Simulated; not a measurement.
The structure below was handed to an optimiser as a first guess. BH3 (intended: SMILES B), every atom displaced at random, sigma 0.40 A.

```xyz
4

B     -0.2423     0.5436    -1.1634
H     -1.2199    -0.6724     0.1297
H      0.5294    -0.8030     1.4792
H      0.9328     0.9317    -0.4455
```
Charge 0, spin multiplicity 1.

Q: What does the optimisation end at, by PBE-D3(BJ)/def2-TZVP, restricted as run?

A: After 11 energy evaluations the energy has fallen by 176.2 kcal/mol and the intended bonds are there. Against the start: Newly counted as bonds: B1–H2 (2.03 → 1.20 Å), B1–H3 (3.06 → 1.20 Å), B1–H4 (1.43 → 1.20 Å). The end point (D3h): minimum.

Final geometry:
```xyz
4

B      0.0000     0.0000     0.0000
H     -1.0879    -0.3348    -0.3786
H      0.4601    -0.4768     0.9999
H      0.6278     0.8116    -0.6214
```

Bonds are judged by distance (1.2 times the sum of covalent radii, 1.32 for bridging hydrogen, 1.5 where pieces are held stiffly; atoms across a flat four-ring of two O, N, S or halogen bridges, and doubly bridged s-block atoms, are not joined).

The first relaxation and Hessian took very roughly 4 core-seconds.
